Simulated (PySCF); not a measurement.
# CF+ (SMILES [C+]F): levels of theory compared

Wanted: a comparison of 6 runs (HF/3-21G, HF/def2-SVP, B3LYP/6-31G*, M06-2X/cc-pVDZ, TPSSh/6-31G**, PBE0/pcseg-2) of CF+. Input form: a Python script.

The calculation is run with PySCF 2.14.0.

### Step 1. The system as given

CF+ has 2 atoms, charge +1, and is taken as a singlet. SMILES: `[C+]F`. The shape is that of a PBE0-D4/def2-TZVP optimisation.

Bond lengths: C1–F2 1.153 Å.

### Step 2. Energy and forces at HF/3-21G (run 1)

calc.py reads:

```python
# [C+]F
from pyscf import gto

system = gto.Mole()
system.atom = '''
C      0.492270    -0.160830     0.253170
F     -0.492270     0.160830    -0.253170
'''
system.charge = 1
system.basis = '3-21g'
system.verbose = 3
system.spin = 0
system.max_memory = 1860
system.build()

calc0 = system.RHF()
calc0.conv_tol = 1e-10
calc0.kernel()
if not calc0.converged:
    calc0 = calc0.newton().run(calc0.mo_coeff, calc0.mo_occ)

e_tot = calc0.e_tot
print('E = %.10f Eh' % e_tot)
grad = calc0.nuc_grad_method().kernel()
calc0.analyze()
```

Command:

```bash
$ OMP_NUM_THREADS=1 python calc.py
```

Log:

```text
converged SCF energy = -136.072973036764
E = -136.0729730368 Eh
--------------- RHF gradients ---------------
         x                y                z
0 C    -0.0587461423     0.0191930080    -0.0302126086
1 F     0.0587461423    -0.0191930080     0.0302126086
----------------------------------------------
**** MO energy ****
MO #1   energy= -26.7740198810832  occ= 2
MO #2   energy= -11.8747561413344  occ= 2
MO #3   energy= -2.26412481324539  occ= 2
MO #4   energy= -1.36651872368741  occ= 2
MO #5   energy= -1.21060426515336  occ= 2
MO #6   energy= -1.21060426515335  occ= 2
MO #7   energy= -0.981368320141228 occ= 2
MO #8   energy= -0.293205143602582 occ= 0
MO #9   energy= -0.293205143602573 occ= 0
MO #10  energy= 0.0849140851869934 occ= 0
MO #11  energy= 0.524559372506441  occ= 0
MO #12  energy= 0.524559372506453  occ= 0
MO #13  energy= 0.619876682899303  occ= 0
MO #14  energy= 0.849344615808242  occ= 0
MO #15  energy= 1.79585179514232   occ= 0
MO #16  energy= 1.79585179514233   occ= 0
MO #17  energy= 1.90750094574801   occ= 0
MO #18  energy= 3.60258850298297   occ= 0
 ** Mulliken atomic charges  **
charge of    0C =      0.86223
charge of    1F =      0.13777

WARN: System has nonzero charge 1; the dipole moment is origin-dependent.
Location of origin: [0. 0. 0.]

Dipole moment(X, Y, Z, Debye):  0.95704, -0.31268,  0.49220
```

Run time: 1.8 s. Hardware: 1 thread of Intel Xeon at 2.50GHz (Skylake/Cascade Lake), shared host; peak memory 0.12 GiB.

### Step 3. Energy and forces at HF/def2-SVP (run 2)

mol.xyz reads:

```xyz
2

C      0.492270    -0.160830     0.253170
F     -0.492270     0.160830    -0.253170
```

input.py reads:

```python
from pyscf import gto, scf

molecule = gto.M(
    atom='mol.xyz',
    verbose=4,
    charge=1,
    basis='def2-svp',
    spin=0,
    max_memory=1860,
)

mf = scf.RHF(molecule)
mf.conv_tol = 1e-10
mf.kernel()
if not mf.converged:
    mf = mf.newton().run(mf.mo_coeff, mf.mo_occ)

e_final = mf.e_tot
print('E = %.10f Eh' % e_final)
grad = mf.nuc_grad_method().kernel()
dip = mf.dip_moment()
pop, q = mf.mulliken_pop()
```

Command:

```bash
$ OMP_NUM_THREADS=1 python input.py
```

Log:

```text
PySCF version 2.14.0

[... 54 lines left out ...]
converged SCF energy = -136.727577308319
[... 10 lines left out ...]
WARN: System has nonzero charge 1; the dipole moment is origin-dependent.
[... 2 lines left out ...]
Dipole moment(X, Y, Z, Debye):  0.69536, -0.22718,  0.35762
[... 31 lines left out ...]
charge of    1F =      0.18429
```

Run time: 1.9 s. Hardware: 1 thread of Intel Xeon at 2.50GHz (Skylake/Cascade Lake), shared host; peak memory 0.12 GiB.

Runs 3 to 4 aren't shown in full; the table further down has their settings and results.

### Step 4. Energy and forces at TPSSh/6-31G(d,p) (spherical functions) (run 5)

run.py reads:

```python
import pyscf.grad
from pyscf import gto, dft

mol = gto.M(
    atom='C 0.492270 -0.160830 0.253170; F -0.492270 0.160830 -0.253170',
    basis='6-31g**',
    max_memory=1860,
    verbose=4,
    charge=1,
)

ks = dft.RKS(mol, xc='tpssh')
ks.conv_tol = 1e-10
ks.grids.level = 5
ks.kernel()
if not ks.converged:
    ks = ks.newton().run(ks.mo_coeff, ks.mo_occ)

e_tot = ks.e_tot
print(f'total energy: {e_tot:.8f} hartree')
grad = ks.Gradients().kernel()
ks.analyze()
```

Command:

```bash
$ OMP_NUM_THREADS=1 python run.py
```

Log:

```text
PySCF version 2.14.0

[... 65 lines left out ...]
converged SCF energy = -137.436109050314
[... 16 lines left out ...]
DFT Exchange-Correlation Energy =      -15.390582815773861
[... 8 lines left out ...]
MO #7   energy= -0.775759086828864 occ= 2
[... 6 lines left out ...]
MO #14  energy= 0.261122924977665  occ= 0
[... 6 lines left out ...]
MO #21  energy= 1.1098791029675    occ= 0
[... 6 lines left out ...]
MO #28  energy= 2.78842187069664   occ= 0
[... 34 lines left out ...]
WARN: System has nonzero charge 1; the dipole moment is origin-dependent.
Location of origin: [0. 0. 0.]

Dipole moment(X, Y, Z, Debye):  0.26729, -0.08733,  0.13746
```

Wall time 8.7 s (1 thread of Intel Xeon at 2.50GHz (Skylake/Cascade Lake), shared host); peak memory 0.34 GiB.

### Step 5. Energy and gradient at PBE0/pcseg-2 (run 6)

job.py reads:

```python
from pyscf import gto, dft

molecule = gto.Mole()
molecule.atom = '''
C        0.492270      -0.160830       0.253170
F       -0.492270       0.160830      -0.253170
'''
molecule.verbose = 4
molecule.charge = 1
molecule.basis = 'pcseg-2'
molecule.spin = 0
molecule.max_memory = 1860
molecule.build()

ks = dft.RKS(molecule, xc='pbe0')
ks.grids.level = 5
ks.conv_tol = 1e-10
ks.kernel()
if not ks.converged:
    ks = ks.newton().run(ks.mo_coeff, ks.mo_occ)

e_final = ks.e_tot
print('E(%s) = %.9f' % ('PBE0', e_final))
grad = ks.nuc_grad_method().kernel()
ks.analyze()
```

Command:

```bash
$ OMP_NUM_THREADS=1 python job.py
```

Log:

```text
PySCF version 2.14.0

[... 84 lines left out ...]
DFT Exchange-Correlation Energy =      -15.252323908164836
[... 13 lines left out ...]
MO #12  energy= -0.0649284315910194 occ= 0
[... 11 lines left out ...]
MO #24  energy= 0.861629459422772  occ= 0
[... 11 lines left out ...]
MO #36  energy= 2.85985543965236   occ= 0
[... 11 lines left out ...]
MO #48  energy= 3.95384888718624   occ= 0
[... 11 lines left out ...]
MO #60  energy= 7.96228367870124   occ= 0
[... 66 lines left out ...]
WARN: System has nonzero charge 1; the dipole moment is origin-dependent.
Location of origin: [0. 0. 0.]

Dipole moment(X, Y, Z, Debye):  0.33323, -0.10887,  0.17137
```

Wall time 14 s (1 thread of Intel Xeon at 2.50GHz (Skylake/Cascade Lake), shared host); peak memory 0.59 GiB.

### Step 6. Overview of the runs

| run | level | integration grid | energy (Eh) | HOMO energy (eV) | LUMO energy (eV) | HOMO–LUMO gap (eV) | wall time |
| --- | --- | --- | --- | --- | --- | --- | --- |
| 1 | HF/3-21G | – | -136.072973 | -26.70 | -7.98 | 18.73 | 1.8 s |
| 2 | HF/def2-SVP | – | -136.727577 | -26.42 | -7.58 | 18.84 | 1.9 s |
| 3 | B3LYP/6-31G* (spherical functions) | 5 | -137.433372 | -21.67 | -12.85 | 8.82 | 6 s |
| 4 | M06-2X/cc-pVDZ | 5 | -137.405340 | -23.59 | -11.17 | 12.41 | 8.1 s |
| 5 | TPSSh/6-31G** (spherical functions) | 5 | -137.436109 | -21.11 | -13.15 | 7.96 | 8.7 s |
| 6 | PBE0/pcseg-2 | 5 | -137.349190 | -21.94 | -12.49 | 9.45 | 14 s |

### Step 7. Summary of results

| quantity | value |
| --- | --- |
| run 6: total energy | -137.34919 Eh |
| run 6: HOMO energy | -21.94 eV |
| run 6: LUMO energy | -12.49 eV |
| run 6: HOMO–LUMO gap | 9.45 eV |
| run 6: largest force on an atom | 0.076 eV/Å |

The HOMO–LUMO gap runs from 7.96 eV (TPSSh/6-31G**) to 18.84 eV (HF/def2-SVP). The two ends differ in method and basis. Totals of different functionals can't be ranked against each other. All runs together took 41 s, the longest 14 s.
